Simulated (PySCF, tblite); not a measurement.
# bromine and bromide

A gas-phase complex of bromine and bromide; charge -1, singlet. The structure comes from a short search (6 tight-binding starts) and was relaxed by PBE0-D3(BJ)/def2-TZVPD; another way of binding may lie lower. No frequency run checks that it is a minimum.

```csv
part,name,SMILES,atoms,charge,multiplicity
1,bromine,BrBr,1–2,0,1
2,bromide,[Br-],3,-1,1
```

Coordinates in Å:
```
Br1     1.299    0.276    0.139
Br2    -0.466    2.062    0.680
Br3     3.058   -1.514   -0.402
```

```csv
contact,kind (by geometry),distance (Å),angle (°)
Br1···Br3,bond,2.567,-
```

The parts are joined by the bond Br1–Br3, so these are energies of forming such bonds; deforming the relaxed parts to their shape in the adduct costs 10.8 kcal/mol, which the interaction energies leave out.

Interaction energies are complex less parts, with the parts frozen as they stand in it; counterpoise-corrected, in kcal/mol (PySCF).

Problem. Give the interaction energy at each level run.

Solution. 
```
                  level  interaction  superposition error removed
wB97M-D3(BJ)/def2-TZVPD       -36.21                        -0.32
 PBE0-D3(BJ)/def2-TZVPD       -44.49                        -0.38
```

Problem. What holds them together? Decompose the wB97M-D3(BJ)/def2-TZVPD energy: frozen parts, their antisymmetrised product, then relaxation.

Solution. electrostatic -62.0, Pauli repulsion +95.5, orbital relaxation -69.1, dispersion correction -0.9 kcal/mol, which sum to the value before the counterpoise correction; the Pauli term holds the exchange-correlation of the frozen density too. Of the attraction, 52 % is orbital relaxation, 47 % is electrostatic, 1 % is dispersion correction.

The parts were also relaxed and run alone, at the levels used for the complex: shieldings by PBE0/aug-pcSseg-2.

Values alone: shielding of Br1 (ppm): 1911.8; shielding of Br3 (ppm): 3127.3.

Problem. What does binding change?

Solution. 
```
              property   alone  in the complex   change
shielding of Br1 (ppm)  1911.8          2234.7   +322.9
shielding of Br3 (ppm)  3127.3          2051.0  -1076.3
```

Shieldings and excitations lack spin-orbit coupling, which matters at and next to atoms heavier than Zn.

The 3 runs behind this took 96 s in all, one thread each of Intel Xeon Platinum 8375C on a shared host, launched as `OMP_NUM_THREADS=1 python cluster_run.py task.json out`.
